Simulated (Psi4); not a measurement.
# UMP2/CBS (density fitting, density fitting for correlation, extrapolation mp2/cc-pv[tq]z) run of AlNH2Cl (SMILES [NH2][Al][Cl])

Aim: the vertical ionisation energy of AlNH2Cl at UMP2/CBS (density fitting, density fitting for correlation, extrapolation mp2/cc-pv[tq]z), from 2 runs. 

Program for the calculation: Psi4 1.11.

2 further runs of the same task are left out: 2 set aside as unsound or not needed.

### Step 1. The molecule

AlNH2Cl has 5 atoms, charge 0, and is taken as a doublet. As SMILES, `[NH2][Al][Cl]`. Geometry: relaxed at PBE0-D4/def2-TZVP. This is one conformer, not always the lowest.

Bond lengths: N1–Al2 1.765 Å, Al2–Cl3 2.116 Å, N1–H4 1.007 Å, N1–H5 1.009 Å. Angles: N1–Al2–Cl3 116.7°, Al2–N1–H4 124.9°, Al2–N1–H5 124.1°, H4–N1–H5 111.0°.

### Step 2. The energy at UMP2/CBS (density fitting, density fitting for correlation, extrapolation mp2/cc-pv[tq]z)

The input, job.in:

```
memory 1.6 GB

molecule {
  0 2
  N     -0.549400     0.461700    -0.232000
  Al     0.402600    -0.291600     1.049100
  Cl     1.907000    -1.649700     0.440800
  H     -1.293600     1.123300    -0.083500
  H     -0.416600     0.282700    -1.215900
}

set reference uhf
set scf_type df
set freeze_core true

energy('mp2/cc-pv[tq]z')
```

The run is started by

```sh
$ psi4 job.in job.out -n 1
```

job.out:

```text
[...]
  Running in c1 symmetry.
[...]
  Nuclear repulsion =  119.524169334353630
[...]
  Multiplicity = 2
[...]
  Nalpha       = 20
  Nbeta        = 19
[...]
    Number of basis functions: 233
[...]
   @DF-UHF iter   1:  -757.03479375028610   -6.97645e-01   2.44239e-03 ADIIS/DIIS
[...]
   @DF-UHF iter  14:  -757.17225164819604   -9.66338e-12   5.31217e-09 DIIS
[...]
   @S^2 Observed:                7.528115560E-01
[...]
    Orbital Energies [Eh]
    ---------------------
    Alpha Occupied:
       1A   -104.808258     2A    -58.508312     3A    -15.535024
       4A    -10.535200     5A     -8.002822     6A     -8.000462
       7A     -8.000365     8A     -4.922148     9A     -3.237361
      10A     -3.233427    11A     -3.232287    12A     -1.120012
      13A     -1.067980    14A     -0.650840    15A     -0.612599
      16A     -0.523310    17A     -0.461431    18A     -0.459986
      19A     -0.408217    20A     -0.324276
    Alpha Virtual:
      21A      0.059118    22A      0.115434    23A      0.127909
      24A      0.191334    25A      0.203469    26A      0.221805
[...]
  @DF-UHF Final Energy:  -757.17225164819604
   => Energetics <=
    Nuclear Repulsion Energy =            119.5241693343536298
    One-Electron Energy =               -1286.5400372931903803
    Two-Electron Energy =                 409.8436163106406411
    Total Energy =                       -757.1722516481960383
  UHF NO Occupations:
  HONO-2 :   18  A 1.9994597
  HONO-1 :   19  A 1.9993504
[...]
 Multipole Moments:
 ------------------------------------------------------------------------------------
     Multipole            Electronic (a.u.)      Nuclear  (a.u.)        Total (a.u.)
 ------------------------------------------------------------------------------------
 L = 1.  Multiply by 2.5417464519 to convert [e a0] to [Debye]
 Dipole X            :          3.0318376           -3.7462745           -0.7144369
 Dipole Y            :         -2.4925518            3.1189524            0.6264006
 Dipole Z            :          2.6086711           -2.6086102            0.0000609
 Magnitude           :                                                    0.9501567
[...]
```

Wall time 12 s (1 thread of Intel Xeon 6975P-C (Granite Rapids), shared host); peak memory 0.53 GiB.

### Step 3. The singlet cation at the same level

The input, job.py:

```python
import psi4

psi4.set_memory(1600000000)
psi4.set_num_threads(1)
psi4.core.set_output_file('psi4.out', False)

geom = psi4.geometry("""
1 1
N
Al 1 1.764931
Cl 2 2.116054 1 116.66369
H 1 1.006777 2 124.89908 3 179.97292
H 1 1.008829 4 110.96273 2 179.98219
""")

options = {'reference': 'uhf', 'scf_type': 'df', 'freeze_core': True}
psi4.set_options(options)

energy_value = psi4.energy('mp2/cc-pv[tq]z', molecule=geom)
print(f'total energy {energy_value:.8f} hartree = {energy_value * 27.211386:.5f} eV')
```

The run is started by

```sh
$ python job.py
```

psi4.out:

```text
[...]
  Running in c1 symmetry.
[...]
  Nuclear repulsion =  119.524170795089432
[...]
  Multiplicity = 1
[...]
  Nalpha       = 19
  Nbeta        = 19
[...]
    Number of basis functions: 233
[...]
   @DF-UHF iter   1:  -756.73904839442343   -4.01900e-01   2.34730e-03 DIIS/ADIIS
[...]
   @DF-UHF iter  12:  -756.87154763607043   -1.58025e-11   5.24273e-09 DIIS
[...]
   @S^2 Observed:                9.237055565E-14
[...]
    Orbital Energies [Eh]
    ---------------------
    Alpha Occupied:
       1A   -105.038038     2A    -58.821635     3A    -15.754939
       4A    -10.761399     5A     -8.227652     6A     -8.226339
       7A     -8.226331     8A     -5.226166     9A     -3.540905
      10A     -3.540354    11A     -3.538011    12A     -1.325951
      13A     -1.276149    14A     -0.855326    15A     -0.816422
      16A     -0.721588    17A     -0.669708    18A     -0.664009
      19A     -0.618446
    Alpha Virtual:
      20A     -0.275398    21A     -0.139327    22A     -0.073112
      23A     -0.053133    24A      0.008218    25A      0.031682
[...]
  @DF-UHF Final Energy:  -756.87154763607043
   => Energetics <=
    Nuclear Repulsion Energy =            119.5241707950894323
    One-Electron Energy =               -1277.0927009496458595
    Two-Electron Energy =                 400.6969825184859246
    Total Energy =                       -756.8715476360704315
  UHF NO Occupations:
  HONO-2 :   17  A 2.0000000
  HONO-1 :   18  A 2.0000000
[...]
 Multipole Moments:
 ------------------------------------------------------------------------------------
     Multipole            Electronic (a.u.)      Nuclear  (a.u.)        Total (a.u.)
 ------------------------------------------------------------------------------------
 L = 1.  Multiply by 2.5417464519 to convert [e a0] to [Debye]
 Dipole X            :          0.0000960           -0.0002703           -0.0001743
 Dipole Y            :          0.8085546            1.7471644            2.5557190
 Dipole Z            :          4.9476473           -5.2454450           -0.2977977
 Magnitude           :                                                    2.5730105
[...]
```

On the terminal:

```text
total energy -757.40546359 hartree = -20610.05243 eV
```

It took 11 s on 1 thread of Intel Xeon 6975P-C (Granite Rapids), shared host; peak memory 0.53 GiB.

### Step 4. Results

Level: UMP2/CBS (density fitting, density fitting for correlation, extrapolation mp2/cc-pv[tq]z).

```
                                          quantity          value
                     doublet AlNH2Cl: total energy  -757.70974 Eh
               doublet AlNH2Cl: correlation energy     -525.1 mEh
doublet AlNH2Cl: ⟨S²⟩ of the reference determinant          0.753
                      singlet cation: total energy  -757.40546 Eh
                singlet cation: correlation energy     -522.2 mEh
vertical ionisation energy (to the singlet cation)       8.280 eV
```

Removing an electron at fixed nuclei costs 8.28 eV (191 kcal/mol). Only the singlet of the ionised species was computed; a triplet could lie lower.
